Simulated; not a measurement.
Born–Oppenheimer molecular dynamics of AlH3O2 (6 atoms, charge 0, multiplicity 1). It starts at the highest image of a converged band, a first-order saddle point between two minima.

Theory: UKS PBE-D4/def2-SVP.

- ensemble: NVE (velocity Verlet)
- time step: 0.5 fs
- steps asked: 200
- starting velocities drawn for: 300 K
- seed: 7629

Frames 1 fs apart, positions in Å, forces in eV/Å.

Velocities at 60.0 fs (Å/ps):

```
Al 2.51 -0.09 0.50
O -5.02 1.70 -0.20
O -1.62 -1.87 0.00
H -4.38 13.38 -11.89
H 15.85 -7.03 2.56
H 26.55 -1.13 -0.82
```

```xyz
6
Properties=species:S:1:pos:R:3:forces:R:3 time_fs=60.0 energy_less_start_eV=0.047 T=209
Al -0.449 0.299 -0.137 -0.10 -1.11 0.09
O 1.085 0.798 0.538 -0.76 0.54 -0.43
O -0.560 -1.361 -0.668 0.54 0.52 -0.09
H 0.306 -1.772 -0.874 -0.36 -0.04 0.15
H -1.861 1.044 -0.183 0.26 0.20 0.05
H 1.047 1.777 0.572 0.42 -0.11 0.24
6
Properties=species:S:1:pos:R:3:forces:R:3 time_fs=61.0 energy_less_start_eV=0.033 T=236
Al -0.447 0.298 -0.137 -0.06 -1.19 0.06
O 1.080 0.799 0.537 -0.59 0.38 -0.39
O -0.561 -1.362 -0.668 0.26 0.72 -0.01
H 0.301 -1.759 -0.885 -0.04 -0.22 0.07
H -1.844 1.038 -0.181 0.08 0.29 0.04
H 1.075 1.775 0.573 0.36 0.02 0.23
6
Properties=species:S:1:pos:R:3:forces:R:3 time_fs=62.0 energy_less_start_eV=0.024 T=254
Al -0.444 0.298 -0.136 -0.02 -1.25 0.04
O 1.075 0.801 0.537 -0.42 0.28 -0.35
O -0.562 -1.364 -0.668 -0.01 0.89 0.08
H 0.295 -1.748 -0.896 0.26 -0.39 -0.01
H -1.826 1.035 -0.178 -0.11 0.38 0.03
H 1.107 1.774 0.575 0.30 0.09 0.21
6
Properties=species:S:1:pos:R:3:forces:R:3 time_fs=63.0 energy_less_start_eV=0.017 T=268
Al -0.442 0.297 -0.135 0.01 -1.28 0.02
O 1.069 0.804 0.536 -0.25 0.29 -0.29
O -0.564 -1.364 -0.668 -0.12 0.95 0.12
H 0.291 -1.741 -0.906 0.39 -0.46 -0.05
H -1.810 1.035 -0.174 -0.27 0.45 0.02
H 1.142 1.773 0.580 0.24 0.04 0.19
6
Properties=species:S:1:pos:R:3:forces:R:3 time_fs=64.0 energy_less_start_eV=0.008 T=286
Al -0.440 0.295 -0.135 0.00 -1.25 0.00
O 1.063 0.806 0.535 -0.05 0.41 -0.22
O -0.565 -1.365 -0.668 0.01 0.88 0.08
H 0.291 -1.738 -0.918 0.27 -0.41 -0.02
H -1.796 1.040 -0.171 -0.37 0.49 0.01
H 1.179 1.773 0.586 0.15 -0.12 0.15
6
Properties=species:S:1:pos:R:3:forces:R:3 time_fs=65.0 energy_less_start_eV=-0.002 T=304
Al -0.437 0.293 -0.134 -0.08 -1.16 -0.02
O 1.057 0.809 0.534 0.16 0.56 -0.15
O -0.567 -1.364 -0.668 0.31 0.70 -0.02
H 0.293 -1.739 -0.929 -0.03 -0.27 0.07
H -1.785 1.050 -0.167 -0.41 0.48 0.00
H 1.218 1.772 0.594 0.05 -0.31 0.11
6
Properties=species:S:1:pos:R:3:forces:R:3 time_fs=66.0 energy_less_start_eV=-0.010 T=320
Al -0.435 0.290 -0.134 -0.21 -1.01 -0.03
O 1.051 0.812 0.533 0.36 0.67 -0.08
O -0.568 -1.363 -0.668 0.61 0.50 -0.13
H 0.295 -1.742 -0.940 -0.34 -0.13 0.17
H -1.778 1.064 -0.163 -0.36 0.42 0.00
H 1.256 1.768 0.603 -0.05 -0.45 0.08
6
Properties=species:S:1:pos:R:3:forces:R:3 time_fs=67.0 energy_less_start_eV=-0.017 T=334
Al -0.432 0.288 -0.133 -0.39 -0.81 -0.04
O 1.045 0.815 0.532 0.52 0.66 -0.02
O -0.569 -1.362 -0.668 0.78 0.34 -0.21
H 0.293 -1.747 -0.949 -0.52 -0.03 0.24
H -1.775 1.082 -0.159 -0.25 0.32 -0.01
H 1.295 1.759 0.613 -0.13 -0.47 0.05
6
Properties=species:S:1:pos:R:3:forces:R:3 time_fs=68.0 energy_less_start_eV=-0.025 T=348
Al -0.430 0.284 -0.133 -0.59 -0.58 -0.04
O 1.040 0.819 0.530 0.61 0.52 0.01
O -0.569 -1.361 -0.668 0.74 0.27 -0.23
H 0.287 -1.752 -0.956 -0.50 -0.02 0.24
H -1.774 1.103 -0.156 -0.11 0.18 -0.02
H 1.332 1.746 0.623 -0.16 -0.37 0.03
6
Properties=species:S:1:pos:R:3:forces:R:3 time_fs=69.0 energy_less_start_eV=-0.029 T=357
Al -0.428 0.281 -0.132 -0.77 -0.33 -0.03
O 1.035 0.823 0.529 0.64 0.29 0.03
O -0.569 -1.359 -0.668 0.51 0.29 -0.18
H 0.276 -1.758 -0.960 -0.29 -0.11 0.17
H -1.774 1.125 -0.152 0.05 0.04 -0.02
H 1.368 1.730 0.633 -0.14 -0.17 0.04
6
Properties=species:S:1:pos:R:3:forces:R:3 time_fs=70.0 energy_less_start_eV=-0.027 T=351
Al -0.426 0.278 -0.132 -0.92 -0.08 -0.01
O 1.030 0.828 0.528 0.62 0.05 0.03
O -0.569 -1.358 -0.668 0.18 0.36 -0.09
H 0.263 -1.764 -0.963 0.02 -0.25 0.06
H -1.774 1.148 -0.149 0.20 -0.11 -0.03
H 1.403 1.711 0.644 -0.09 0.03 0.05
6
Properties=species:S:1:pos:R:3:forces:R:3 time_fs=71.0 energy_less_start_eV=-0.017 T=333
Al -0.425 0.274 -0.131 -1.02 0.16 0.01
O 1.026 0.832 0.527 0.60 -0.09 0.03
O -0.568 -1.356 -0.669 -0.12 0.41 -0.02
H 0.249 -1.773 -0.966 0.30 -0.38 -0.03
H -1.772 1.171 -0.146 0.31 -0.23 -0.04
H 1.436 1.694 0.655 -0.06 0.14 0.05
```

Of the whole run (100 fs, mean temperature of the second half 237 K): The conserved energy stayed within 0.045 meV per atom of its start (net change 0.033 meV per atom), so the integration is sound. A run of 0.1 ps of so small a system gives no equilibrium averages. The orbitals stay closed-shell, which can raise the energy where a bond breaks towards radicals; this wasn't checked here.

Time of the run: 9 min on 2 threads of Intel(R) Xeon(R) Processor @ 2.50GHz (Skylake/Cascade Lake) (shared host), peak memory 0.13 GiB.
